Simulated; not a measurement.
Starting geometry of a relaxation: CH3 (intended: SMILES [CH3]), bond C1-H4 stretched by 1.4 A.

```xyz
4

C      0.1107    -0.3322    -0.0060
H      1.1550    -0.5492     0.0075
H     -0.5991    -1.1283    -0.0123
H     -0.6665     2.0096     0.0107
```
Charge 0, spin multiplicity 2.

Does this structure survive relaxation with PBE/def2-TZVP, unrestricted, and what comes out?

After 8 energy evaluations the energy has fallen by 457.6 kJ/mol and the intended bonds are there. Against the start: Newly counted as bonds: C1–H4 (2.47 → 1.09 Å). The end point (D3h): minimum.

Final geometry:
```xyz
4

C      0.0000     0.0000     0.0000
H      1.0646    -0.2201     0.0078
H     -0.7228    -0.8119    -0.0124
H     -0.3417     1.0319     0.0045
```

At the end point <S²> = 0.75. Bonds are judged by distance (1.2 times the sum of covalent radii, 1.32 for bridging hydrogen, 1.5 where pieces are held stiffly; atoms across a flat four-ring of two O, N, S or halogen bridges, and doubly bridged s-block atoms, are not joined).
